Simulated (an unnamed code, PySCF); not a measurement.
Scan of H2Si, triplet (an excited state: the ground state is a singlet): symmetric bend, bond length relaxed. Scanned: H-Si-H angle. Other coordinates (Si-H bond length) were minimised at PBE0/def2-TZVP. Each profile is relative to its own lowest point.

```tsv
a / °	A	B	C
180	46.7	36.5	39.4
169.60	40.5	32.5	34.6
161.60	31.2	25.6	26.8
153.60	21.7	17.9	18.7
145.60	13.5	11.1	11.5
137.60	6.9	5.6	5.8
129.60	2.3	1.8	1.9
121.60	0.0	0.0	0.0
113.60	0.1	0.3	0.2
105.60	2.8	3.0	2.9
97.60	8.4	8.2	8.1
89.60	17.2	16.2	16.2
81.60	29.5	27.5	27.4
73.60	45.6	42.2	42.3
65.60	65.9	60.6	61.0
```

Energies in mEh.

Q: Assign the columns to these levels of theory: PySCF 2.14.0 with unrestricted CAM-B3LYP/def2-TZVP; UHF/aug-cc-pVQZ in the unnamed code; unrestricted B3LYP/6-311+G**, spherical d (PySCF 2.14.0).

A: A is UHF/aug-cc-pVQZ; B is UKS-B3LYP/6-311+G**; C is CAM-B3LYP.

The scan ran from 180.0 to 60.0; beyond the range shown the relaxed coordinates jump or full CI changes its symmetry label.
